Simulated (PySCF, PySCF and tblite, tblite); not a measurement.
# C5H6O: conformers and averaged spectra, part 2 of 4

PySCF and tblite. Atoms count from 0. The steps go on from the part before.

### 8 DFT optimisation, start 5: PBE0-D3(BJ)/def2-SVP

Job settings and geometry (Å):

```
{"job": {"kind": "geom", "xc": "PBE0", "basis": "def2-SVP", "d3": "d3bj", "grid": 1, "maxiter": 40}, "charge": 0, "multiplicity": 1}
C      2.488844     0.301850     0.112434
C      1.457938    -0.289411    -0.022558
C      0.198907    -0.980398    -0.216328
C     -0.867048    -0.032269    -0.774870
C     -1.415066     0.900914     0.267650
O     -1.227008     0.825095     1.447138
H      3.396466     0.809012     0.249482
H     -0.139559    -1.372890     0.746375
H      0.354216    -1.816961    -0.902864
H     -1.717119    -0.601891    -1.164209
H     -0.468115     0.560830    -1.601363
H     -2.061258     1.695434    -0.159770
```

The log of the run:

```text
step      E/eV     max force
  0     -7313.65314   1.2626
  1     -7313.70080   0.3116
  2     -7313.69962   0.1092
  3     -7313.70183   0.1333
  4     -7313.70222   0.0152
```

It took 21 s on 1 thread of Arm Neoverse V1, shared host; peak memory 0.46 GiB.

The energy fell by 0.049 eV, and the atoms moved 0.04 Å (root mean square).

### 9 Shieldings, conformer 1: PBE0/pcSseg-1

Job settings and geometry (Å):

```
{"job": {"xc": "PBE0", "basis": "pcSseg-1", "kind": "nmr", "pop": true}, "charge": 0, "multiplicity": 1}
C      2.316695     0.701795    -0.686432
C      1.422538    -0.060441    -0.393393
C      0.333225    -0.957281    -0.024708
C     -0.818605    -0.258126     0.708260
C     -1.518846     0.781117    -0.127721
O     -2.710416     0.931247    -0.157034
H      3.115844     1.369290    -0.950138
H      0.733497    -1.758709     0.617246
H     -0.047464    -1.458155    -0.931260
H     -0.417800     0.257872     1.599016
H     -1.569555    -0.983300     1.054090
H     -0.837916     1.434005    -0.733951
```

The log of the run:

```text
coarse grid: 10240 points
cycle   1  E = -268.7575763770  dE =  7.787e-01  |g| = 7.791e-01  |ddm| = 3.199e+00
cycle   2  E = -268.4004441589  dE =  3.571e-01  |g| = 1.566e+00  |ddm| = 2.035e+00
cycle   3  E = -268.8780750013  dE = -4.776e-01  |g| = 1.527e-01  |ddm| = 1.518e+00
cycle   4  E = -268.8831142721  dE = -5.039e-03  |g| = 6.121e-02  |ddm| = 1.805e-01
cycle   5  E = -268.8836587710  dE = -5.445e-04  |g| = 3.984e-02  |ddm| = 6.300e-02
cycle   6  E = -268.8840358692  dE = -3.771e-04  |g| = 5.986e-03  |ddm| = 2.771e-02
cycle   7  E = -268.8840434195  dE = -7.550e-06  |g| = 1.846e-03  |ddm| = 4.772e-03
final grid: 99480 points
cycle   8  E = -268.9321306248  dE = -4.251e-06  |g| = 1.268e-02  |ddm| = 2.967e-02
cycle   9  E = -268.9320428450  dE =  8.778e-05  |g| = 2.504e-02  |ddm| = 2.504e-02
cycle  10  E = -268.9321614504  dE = -1.186e-04  |g| = 1.921e-03  |ddm| = 1.707e-02
cycle  11  E = -268.9321622435  dE = -7.931e-07  |g| = 4.045e-04  |ddm| = 1.453e-03
cycle  12  E = -268.9321622722  dE = -2.871e-08  |g| = 2.151e-04  |ddm| = 3.837e-04
cycle  13  E = -268.9321622836  dE = -1.134e-08  |g| = 3.764e-05  |ddm| = 1.725e-04
cycle  14  E = -268.9321622839  dE = -3.452e-10  |g| = 7.906e-06  |ddm| = 3.769e-05
converged SCF energy = -268.9321622839

GIAO shielding tensors (ppm)
atom      isotropic    diamagn.    paramagn.     s11        s22        s33       span
  0 C      106.914     257.736    -150.823     33.534     35.999    251.207    217.673
  1 C       99.359     264.148    -164.789     -2.119      5.719    294.476    296.595
  2 C      169.411     246.402     -76.991    157.353    167.435    183.445     26.092
  3 C      140.722     250.534    -109.812    129.099    132.770    160.297     31.198
  4 C      -20.812     249.295    -270.107   -114.165    -41.991     93.719    207.884
  5 O     -387.217     394.935    -782.153  -1047.562   -468.638    354.548   1402.110
  6 H       29.196      32.666      -3.469     24.282     24.294     39.013     14.731
  7 H       28.754      27.170       1.584     23.315     27.994     34.953     11.638
  8 H       28.940      28.049       0.891     23.835     27.986     34.999     11.163
  9 H       29.044      29.532      -0.488     25.693     28.442     32.996      7.303
 10 H       29.293      29.919      -0.626     25.752     28.135     33.991      8.239
 11 H       21.224      28.705      -7.481     18.999     20.161     24.511      5.511
```

It took 13 s on 1 thread of Arm Neoverse V1, shared host; peak memory 0.66 GiB.

This run: HOMO -7.33 eV, LUMO -0.78 eV; dipole 2.57 D.

Orbitals, density, ELF and potential are computed afterwards from the orbital file.

Frontier orbitals at PBE0/pcSseg-1, with the share of their density that lies nearest to each atom:

| orbital | energy (eV) | lies on |
| --- | --- | --- |
| HOMO | -7.33 | O5 54 %; H11 12 %; C0, C3 about 8 % each |
| LUMO | -0.78 | C4 42 %; O5 32 %; H11 9 % |

ELF in a plane through or near 7 of the atoms.

Ten even steps from '0' (0.00) to '9' (1.00):
```
0000000000000000000000000000
0000000000000000000000000000
0000000000000000000000000000
0000000000000010000100000000
0000000000000386002431000000
0000034111100699414763100000
0001899855510499757786200000
0002999976750078128787400000
0002899845873016435687300000
0000378446765127971134100000
0000025688228583176200000000
0000014677588397699940000000
0000003455446465799970000000
0000000111049961399950000000
0000000000089991013200000000
0000000000089981000000000000
0000000000027830000000000000
0000000000000000000000000000
0000000000000000000000000000
0000000000000000000000000000
```
The map spans 11.9 Å across and 9.1 Å up, centred on the molecule. Atoms in the plane (x, y in Å): C0 (-2.5, 0.5), C1 (-1.5, -0.2), C3 (1.0, -0.3), C4 (1.4, 1.0), H6 (-3.4, 1.0), H7 (-0.4, -2.0), H10 (1.9, -1.0).

log10 of the density (e/Å³) in the same plane.

Values, 10 rows by 14 columns:
```
-4.0 -4.0 -4.0 -4.0 -4.0 -4.0 -4.0 -4.0 -4.0 -4.0 -4.0 -4.0 -4.0 -4.0
-4.0 -4.0 -4.0 -4.0 -4.0 -4.0 -3.6 -3.0 -3.1 -3.1 -3.3 -4.0 -4.0 -4.0
-4.0 -4.0 -3.3 -2.7 -2.5 -2.7 -2.5 -1.5 -1.6 -1.3 -1.4 -2.4 -4.0 -4.0
-4.0 -3.3 -1.7 -0.7 -0.8 -1.3 -1.6 -0.3  0.0  0.2  0.1 -1.4 -3.4 -4.0
-4.0 -3.1 -1.3  0.1  1.1 -0.1 -0.9 -0.7  0.3  0.0 -0.3 -1.6 -3.6 -4.0
-4.0 -3.5 -2.1 -0.9  0.0  1.0  0.0  0.1  0.5 -0.5 -1.7 -2.8 -4.0 -4.0
-4.0 -4.0 -2.8 -1.8 -1.2 -0.6  0.0  0.0 -0.3 -0.2 -1.6 -3.3 -4.0 -4.0
-4.0 -4.0 -4.0 -3.2 -2.6 -1.7 -0.3 -0.8 -1.8 -1.9 -2.7 -3.9 -4.0 -4.0
-4.0 -4.0 -4.0 -4.0 -3.9 -2.8 -1.8 -2.0 -3.0 -3.5 -4.0 -4.0 -4.0 -4.0
-4.0 -4.0 -4.0 -4.0 -4.0 -4.0 -3.8 -3.9 -4.0 -4.0 -4.0 -4.0 -4.0 -4.0
```
The map spans 11.9 Å across and 9.1 Å up, centred on the molecule. Atoms in the plane (x, y in Å): C0 (-2.5, 0.5), C1 (-1.5, -0.2), C3 (1.0, -0.3), C4 (1.4, 1.0), H6 (-3.4, 1.0), H7 (-0.4, -2.0), H10 (1.9, -1.0).

On the surface of density 0.002 e/bohr³ the electrostatic potential runs from -1.59 V near O5 to 1.53 V near H6.

### 10 Single-point energy, conformer 1: PBE0/def2-TZVP

The job, as its differences from that of step 9:

```diff
@@ -1,2 +1,2 @@
-{"job": {"xc": "PBE0", "basis": "pcSseg-1", "kind": "nmr", "pop": true}, "charge": 0, "multiplicity": 1}
+{"job": {"xc": "PBE0", "basis": "def2-TZVP", "kind": "sp"}, "charge": 0, "multiplicity": 1}
 C      2.316695     0.701795    -0.686432
```

The log of the run:

```text
coarse grid: 10240 points
cycle   1  E = -268.9408067941  dE =  7.730e-01  |g| = 7.997e-01  |ddm| = 3.142e+00
cycle   2  E = -268.5558318031  dE =  3.850e-01  |g| = 1.623e+00  |ddm| = 3.598e+00
cycle   3  E = -269.0655107344  dE = -5.097e-01  |g| = 1.676e-01  |ddm| = 2.979e+00
cycle   4  E = -269.0715116549  dE = -6.001e-03  |g| = 6.614e-02  |ddm| = 1.864e-01
cycle   5  E = -269.0721795063  dE = -6.679e-04  |g| = 4.143e-02  |ddm| = 6.185e-02
cycle   6  E = -269.0725838971  dE = -4.044e-04  |g| = 6.237e-03  |ddm| = 2.528e-02
cycle   7  E = -269.0725923180  dE = -8.421e-06  |g| = 1.783e-03  |ddm| = 6.336e-03
final grid: 99480 points
cycle   8  E = -269.0621668434  dE = -2.986e-05  |g| = 1.187e-02  |ddm| = 1.029e-01
cycle   9  E = -269.0620919181  dE =  7.493e-05  |g| = 2.326e-02  |ddm| = 2.513e-02
cycle  10  E = -269.0621931729  dE = -1.013e-04  |g| = 2.014e-03  |ddm| = 1.874e-02
cycle  11  E = -269.0621939927  dE = -8.198e-07  |g| = 4.492e-04  |ddm| = 2.003e-03
cycle  12  E = -269.0621940178  dE = -2.509e-08  |g| = 3.065e-04  |ddm| = 4.467e-04
cycle  13  E = -269.0621940410  dE = -2.317e-08  |g| = 4.604e-05  |ddm| = 1.989e-04
cycle  14  E = -269.0621940415  dE = -5.026e-10  |g| = 1.007e-05  |ddm| = 4.364e-05
converged SCF energy = -269.0621940415
```

Wall time 8.8 s (1 thread of Arm Neoverse V1, shared host); peak memory 0.91 GiB.

In short: HOMO -7.34 eV, LUMO -0.84 eV; dipole 2.59 D.

### 11 Shieldings, conformer 2: PBE0/pcSseg-1

Job settings and geometry (Å):

```
{"job": {"xc": "PBE0", "basis": "pcSseg-1", "kind": "nmr", "pop": false}, "charge": 0, "multiplicity": 1}
C      2.798694     0.130984    -0.511403
C      1.650838     0.389876    -0.225178
C      0.265347     0.674135     0.120108
C     -0.602637    -0.577690     0.172702
C     -2.025130    -0.291959     0.558004
O     -2.451235     0.800964     0.819129
H      3.819194    -0.087715    -0.765359
H     -0.162357     1.385734    -0.605278
H      0.219424     1.190720     1.092823
H     -0.201300    -1.315997     0.890529
H     -0.610163    -1.106329    -0.797554
H     -2.692988    -1.192061     0.592678
```

The log of the run:

```text
coarse grid: 10240 points
cycle   1  E = -268.7596856135  dE =  7.930e-01  |g| = 7.812e-01  |ddm| = 3.284e+00
cycle   2  E = -268.3886119482  dE =  3.711e-01  |g| = 1.586e+00  |ddm| = 2.443e+00
cycle   3  E = -268.8822369942  dE = -4.936e-01  |g| = 1.420e-01  |ddm| = 1.837e+00
cycle   4  E = -268.8867591068  dE = -4.522e-03  |g| = 4.832e-02  |ddm| = 1.732e-01
cycle   5  E = -268.8872844557  dE = -5.253e-04  |g| = 1.339e-02  |ddm| = 5.175e-02
cycle   6  E = -268.8873112729  dE = -2.682e-05  |g| = 7.633e-03  |ddm| = 1.303e-02
cycle   7  E = -268.8873246940  dE = -1.342e-05  |g| = 2.185e-03  |ddm| = 5.952e-03
cycle   8  E = -268.8873257618  dE = -1.068e-06  |g| = 4.745e-04  |ddm| = 2.129e-03
final grid: 99480 points
cycle   9  E = -268.9356421504  dE = -1.336e-05  |g| = 1.042e-02  |ddm| = 3.818e-02
cycle  10  E = -268.9355877850  dE =  5.437e-05  |g| = 1.997e-02  |ddm| = 2.375e-02
cycle  11  E = -268.9356629976  dE = -7.521e-05  |g| = 1.757e-03  |ddm| = 1.638e-02
cycle  12  E = -268.9356636925  dE = -6.949e-07  |g| = 2.391e-04  |ddm| = 1.528e-03
cycle  13  E = -268.9356636958  dE = -3.322e-09  |g| = 2.050e-04  |ddm| = 3.177e-04
cycle  14  E = -268.9356637059  dE = -1.007e-08  |g| = 4.119e-05  |ddm| = 1.544e-04
cycle  15  E = -268.9356637063  dE = -4.139e-10  |g| = 7.436e-06  |ddm| = 3.847e-05
converged SCF energy = -268.9356637063

GIAO shielding tensors (ppm)
atom      isotropic    diamagn.    paramagn.     s11        s22        s33       span
  0 C      108.940     258.011    -149.071     34.965     37.672    254.184    219.219
  1 C       98.542     258.731    -160.189     -3.183      2.836    295.973    299.155
  2 C      171.568     248.901     -77.333    164.078    167.268    183.359     19.281
  3 C      136.563     252.516    -115.952    106.159    125.813    177.718     71.559
  4 C      -18.740     245.943    -264.684   -117.563    -33.344     94.686    212.249
  5 O     -359.788     400.083    -759.871   -997.134   -462.345    380.114   1377.248
  6 H       29.413      32.836      -3.422     24.305     24.502     39.433     15.127
  7 H       28.974      28.806       0.168     23.800     28.380     34.742     10.942
  8 H       28.889      28.539       0.349     23.621     28.386     34.659     11.038
  9 H       28.749      30.472      -1.722     25.808     27.866     32.573      6.765
 10 H       28.715      30.717      -2.002     25.720     27.830     32.596      6.876
 11 H       21.433      25.720      -4.288     19.561     19.628     25.109      5.548
```

It took 8.2 s on 1 thread of Arm Neoverse V1, shared host; peak memory 0.67 GiB.

Key values: HOMO -7.54 eV, LUMO -0.80 eV; dipole 2.30 D.

### 12 Single-point energy, conformer 2: PBE0/def2-TZVP

The job, as its differences from that of step 11:

```diff
@@ -1,2 +1,2 @@
-{"job": {"xc": "PBE0", "basis": "pcSseg-1", "kind": "nmr", "pop": false}, "charge": 0, "multiplicity": 1}
+{"job": {"xc": "PBE0", "basis": "def2-TZVP", "kind": "sp"}, "charge": 0, "multiplicity": 1}
 C      2.798694     0.130984    -0.511403
```

The log of the run:

```text
coarse grid: 10240 points
cycle   1  E = -268.9423542774  dE =  7.879e-01  |g| = 8.031e-01  |ddm| = 3.289e+00
cycle   2  E = -268.5384318899  dE =  4.039e-01  |g| = 1.650e+00  |ddm| = 4.881e+00
cycle   3  E = -269.0696896662  dE = -5.313e-01  |g| = 1.560e-01  |ddm| = 4.161e+00
cycle   4  E = -269.0750023161  dE = -5.313e-03  |g| = 5.503e-02  |ddm| = 1.911e-01
cycle   5  E = -269.0756997445  dE = -6.974e-04  |g| = 1.155e-02  |ddm| = 5.888e-02
cycle   6  E = -269.0757187723  dE = -1.903e-05  |g| = 6.616e-03  |ddm| = 1.427e-02
cycle   7  E = -269.0757281533  dE = -9.381e-06  |g| = 2.434e-03  |ddm| = 5.348e-03
final grid: 99480 points
cycle   8  E = -269.0651176584  dE = -3.174e-05  |g| = 1.185e-02  |ddm| = 1.225e-01
cycle   9  E = -269.0650428312  dE =  7.483e-05  |g| = 2.306e-02  |ddm| = 2.907e-02
cycle  10  E = -269.0651441166  dE = -1.013e-04  |g| = 1.927e-03  |ddm| = 2.180e-02
cycle  11  E = -269.0651449473  dE = -8.308e-07  |g| = 3.213e-04  |ddm| = 2.326e-03
cycle  12  E = -269.0651449547  dE = -7.425e-09  |g| = 2.735e-04  |ddm| = 4.534e-04
cycle  13  E = -269.0651449724  dE = -1.764e-08  |g| = 4.991e-05  |ddm| = 1.949e-04
cycle  14  E = -269.0651449730  dE = -5.701e-10  |g| = 1.006e-05  |ddm| = 5.135e-05
converged SCF energy = -269.0651449730
```

Run time: 8.5 s. Hardware: 1 thread of Arm Neoverse V1, shared host; peak memory 0.91 GiB.

This run: HOMO -7.53 eV, LUMO -0.85 eV; dipole 2.23 D.

### 13 Shieldings, conformer 3: PBE0/pcSseg-1

Job settings and geometry (Å):

```
{"job": {"xc": "PBE0", "basis": "pcSseg-1", "kind": "nmr", "pop": false}, "charge": 0, "multiplicity": 1}
C      2.331210    -0.419443     0.890323
C      1.459864     0.120838     0.246478
C      0.377320     0.743431    -0.505692
C     -1.000377     0.474288     0.103039
C     -1.365489    -0.988117     0.111283
O     -1.988811    -1.528410     0.982173
H      3.107023    -0.896023     1.460562
H      0.404332     0.374675    -1.546542
H      0.549353     1.830382    -0.566542
H     -1.767305     0.990813    -0.502983
H     -1.080871     0.857552     1.130853
H     -1.025051    -1.560673    -0.794573
```

The log of the run:

```text
coarse grid: 10240 points
cycle   1  E = -268.7548996563  dE =  7.853e-01  |g| = 7.839e-01  |ddm| = 3.204e+00
cycle   2  E = -268.3751209108  dE =  3.798e-01  |g| = 1.601e+00  |ddm| = 2.262e+00
cycle   3  E = -268.8777792886  dE = -5.027e-01  |g| = 1.540e-01  |ddm| = 1.715e+00
cycle   4  E = -268.8827176121  dE = -4.938e-03  |g| = 6.811e-02  |ddm| = 1.856e-01
cycle   5  E = -268.8834233552  dE = -7.057e-04  |g| = 4.280e-02  |ddm| = 6.858e-02
cycle   6  E = -268.8838569298  dE = -4.336e-04  |g| = 6.260e-03  |ddm| = 2.981e-02
cycle   7  E = -268.8838654429  dE = -8.513e-06  |g| = 1.849e-03  |ddm| = 5.911e-03
final grid: 99480 points
cycle   8  E = -268.9319413271  dE = -6.180e-06  |g| = 1.281e-02  |ddm| = 3.644e-02
cycle   9  E = -268.9318508564  dE =  9.047e-05  |g| = 2.537e-02  |ddm| = 2.582e-02
cycle  10  E = -268.9319728691  dE = -1.220e-04  |g| = 2.035e-03  |ddm| = 1.792e-02
cycle  11  E = -268.9319737676  dE = -8.985e-07  |g| = 4.262e-04  |ddm| = 1.612e-03
cycle  12  E = -268.9319738010  dE = -3.343e-08  |g| = 2.137e-04  |ddm| = 4.049e-04
cycle  13  E = -268.9319738121  dE = -1.113e-08  |g| = 3.652e-05  |ddm| = 1.685e-04
cycle  14  E = -268.9319738125  dE = -3.249e-10  |g| = 8.338e-06  |ddm| = 4.006e-05
converged SCF energy = -268.9319738125

GIAO shielding tensors (ppm)
atom      isotropic    diamagn.    paramagn.     s11        s22        s33       span
  0 C      106.943     257.946    -151.003     33.679     35.162    251.986    218.307
  1 C       99.354     263.802    -164.448     -1.902      5.439    294.524    296.426
  2 C      169.515     247.254     -77.738    160.579    166.978    180.989     20.410
  3 C      140.052     250.715    -110.663    123.303    135.888    160.964     37.661
  4 C      -20.148     248.314    -268.462   -114.005    -30.119     83.680    197.685
  5 O     -388.908     396.026    -784.934  -1030.810   -475.941    340.026   1370.837
  6 H       29.339      32.807      -3.468     24.277     24.412     39.327     15.050
  7 H       28.529      28.405       0.124     23.564     27.526     34.498     10.933
  8 H       28.861      27.245       1.616     24.041     27.513     35.030     10.989
  9 H       29.277      29.037       0.240     25.563     27.639     34.629      9.066
 10 H       29.011      30.271      -1.260     25.977     28.532     32.523      6.545
 11 H       21.577      28.209      -6.632     19.407     20.572     24.752      5.344
```

It took 8.3 s on 1 thread of Arm Neoverse V1, shared host; peak memory 0.67 GiB.

Key values: HOMO -7.47 eV, LUMO -0.78 eV; dipole 2.83 D.

### 14 Single-point energy, conformer 3: PBE0/def2-TZVP

The job, as its differences from that of step 13:

```diff
@@ -1,2 +1,2 @@
-{"job": {"xc": "PBE0", "basis": "pcSseg-1", "kind": "nmr", "pop": false}, "charge": 0, "multiplicity": 1}
+{"job": {"xc": "PBE0", "basis": "def2-TZVP", "kind": "sp"}, "charge": 0, "multiplicity": 1}
 C      2.331210    -0.419443     0.890323
```

The log of the run:

```text
coarse grid: 10240 points
cycle   1  E = -268.9377215852  dE =  7.796e-01  |g| = 8.044e-01  |ddm| = 3.228e+00
cycle   2  E = -268.5263876614  dE =  4.113e-01  |g| = 1.661e+00  |ddm| = 4.395e+00
cycle   3  E = -269.0649001258  dE = -5.385e-01  |g| = 1.678e-01  |ddm| = 3.706e+00
cycle   4  E = -269.0706895116  dE = -5.789e-03  |g| = 7.328e-02  |ddm| = 2.026e-01
cycle   5  E = -269.0715338670  dE = -8.444e-04  |g| = 4.472e-02  |ddm| = 7.128e-02
cycle   6  E = -269.0720024775  dE = -4.686e-04  |g| = 6.774e-03  |ddm| = 2.732e-02
cycle   7  E = -269.0720128682  dE = -1.039e-05  |g| = 1.840e-03  |ddm| = 8.935e-03
cycle   8  E = -269.0720135689  dE = -7.007e-07  |g| = 5.332e-04  |ddm| = 2.256e-03
final grid: 99480 points
cycle   9  E = -269.0620054547  dE = -4.064e-05  |g| = 1.024e-02  |ddm| = 1.093e-01
cycle  10  E = -269.0619514576  dE =  5.400e-05  |g| = 1.978e-02  |ddm| = 2.245e-02
cycle  11  E = -269.0620250837  dE = -7.363e-05  |g| = 2.040e-03  |ddm| = 1.728e-02
cycle  12  E = -269.0620259443  dE = -8.606e-07  |g| = 4.720e-04  |ddm| = 2.292e-03
cycle  13  E = -269.0620259729  dE = -2.866e-08  |g| = 3.175e-04  |ddm| = 4.727e-04
cycle  14  E = -269.0620259978  dE = -2.481e-08  |g| = 3.906e-05  |ddm| = 2.262e-04
cycle  15  E = -269.0620259981  dE = -3.467e-10  |g| = 1.068e-05  |ddm| = 4.539e-05
converged SCF energy = -269.0620259981
```

Run time: 9.1 s. Hardware: 1 thread of Arm Neoverse V1, shared host; peak memory 0.91 GiB.

Key values: HOMO -7.48 eV, LUMO -0.85 eV; dipole 2.88 D.

[end of part 2 of 4]
